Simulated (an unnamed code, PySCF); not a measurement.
System: sum formula H3BO, net charge 0, singlet state. 
Coordinates optimised at B3LYP-D3(BJ)/def2-TZVP (unnamed code):
```xyz
5

B     -0.7100     0.0755    -0.0345
O      0.6342     0.0146     0.0881
H     -1.3022    -0.7421    -0.6782
H     -1.2599     0.9729     0.5246
H      1.0388    -0.7247    -0.3785
```


Property: enthalpy of formation at 298 K (from the atomisation energy, B3LYP-D3(BJ)/def2-TZVP harmonic zero-point and thermal terms from the unnamed code, and the atoms' enthalpies of formation in the G2/97 table, which holds older values for B and Si; no spin-orbit terms, and no core term in the frozen-core levels), in kJ/mol. Cores are frozen in the correlated levels unless marked. Open shells are spin-unrestricted. Spin-orbit coupling is left out. No relativistic terms. The coupled-cluster limit lacks core correlation, which all-electron functionals hold. CBS(X,Y): correlation extrapolated as X^-3; Hartree-Fock from the larger set. [CCSD(T)-MP2]/basis is that difference in the basis named.

```
level                                                                 program  enthalpy of formation at 298 K (kJ/mol)
-------------------------------------------------------------  --------------  ---------------------------------------
HF/def2-SVP                                                           unnamed                                    155.1
HF/def2-TZVPD                                                           PySCF                                    174.3
BLYP-D3(BJ)/def2-TZVPD                                        unnamed + dftd3                                   -274.0
BLYP-D4/def2-TZVPD                                            unnamed + dftd4                                   -273.4
revPBE-D4/def2-TZVPD                                          unnamed + dftd4                                   -243.5
BHLYP-D3(BJ)/def2-TZVPD                                       unnamed + dftd3                                   -224.9
BHLYP-D4/def2-TZVPD                                           unnamed + dftd4                                   -223.3
CAM-B3LYP/def2-TZVPD                                                  unnamed                                   -282.6
LC-wPBE-D4/def2-TZVPD                                         unnamed + dftd4                                   -263.3
MP2/aug-cc-pVDZ                                                       unnamed                                   -186.0
RI-MP2/def2-TZVPPD                                                    unnamed                                   -264.3
RI-MP2/CBS(aug-cc-pVTZ,aug-cc-pVQZ)                                   unnamed                                   -304.7
CCSD/6-31G*                                                           unnamed                                    -95.0
CCSD/def2-SVP                                                         unnamed                                   -177.4
CCSD/def2-TZVPPD                                                      unnamed                                   -210.3
CCSD/CBS(def2-TZVPP,def2-QZVPP)                                       unnamed                                   -244.4
CCSD(T)/aug-cc-pVQZ                                                   unnamed                                   -255.3
CCSD(T)/def2-QZVPPD                                                   unnamed                                   -253.0
RI-MP2/CBS(def2-TZVPP,def2-QZVPP)+[CCSD(T)-MP2]/def2-TZVPP            unnamed                                   -270.3
RI-MP2/CBS(def2-TZVPPD,def2-QZVPPD)+[CCSD(T)-MP2]/def2-QZVPPD         unnamed                                   -268.2
CCSD(T)/CBS(aug-cc-pVTZ,aug-cc-pVQZ)                                  unnamed                                   -268.7
```
